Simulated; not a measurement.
The input, for the program:

```yaml
crystal:
  periodic: [false, false, false]
  atoms:
    - {symbol: Ge, position_ang: [0.002333, -0.162275, 2.103455]}
    - {symbol: C, position_ang: [0.001541, -0.185318, 0.317994]}
    - {symbol: O, position_ang: [0.049452, -0.230077, -1.010791]}
    - {symbol: H, position_ang: [-0.053325, 0.577670, -1.410657]}
basis:
  gaussian: {orbitals: cc-pVDZ, point_charges: [{charge: 0.50, position_ang: [4.423, 0.628, -0.395]}]}
magnetization: {spin_polarized: false, initial_magnetization: 1}
correlation: {method: mp2, electrons: outside_noble_gas}
```

```sh
$ dft run in.yaml --threads 1 --pin off --events-out ev --progress --plain --max-ram 2393MiB
```

Log:

```
633 factors; integrals over basis functions are off by at most 1.3e-3 eV
mean field evaluation 1: about -59551.7079 eV, gradient 2.2e1 eV
mean field evaluation 2: about -59551.7112 eV, gradient 2.2e1 eV
mean field evaluation 4: about -59552.9885 eV, gradient 3.8e0 eV
mean field evaluation 8: about -59553.0485 eV, gradient 1.8e-1 eV
mean field evaluation 16: about -59552.8730 eV, gradient 2.3e0 eV
mean field evaluation 32: about -59553.0488 eV, gradient 1.2e-1 eV
mean field -59553.04926414 eV, -2188.5341939505 hartree, gradient 5.1e-6 eV, S^2 0.750000; 7 other end points of the search recorded, 0 dependent functions left out
mean field evaluation 64: about -59553.3050 eV, gradient 3.4e-3 eV
mean field evaluation 96: about -59553.1793 eV, gradient 2.5e-2 eV
16 core orbitals not correlated: weight in the atoms' cores, before any rotation towards them, 0.999 or more for the frozen orbitals, at most 0.001 for the correlated occupied ones
reference -59553.04926414 eV, -2188.5341939505 hartree; 8, 7 occupied and 36, 37 virtual orbitals, 633 factors
second order -10.31815870 eV of doubles, -0.03786647 eV of singles
Total energy: -59563.40528931 eV, -2188.9147708559 hartree
```

Ran on 1 thread of Arm Neoverse V2, shared host: 5.5 s wall, 0.13 GiB peak host memory.
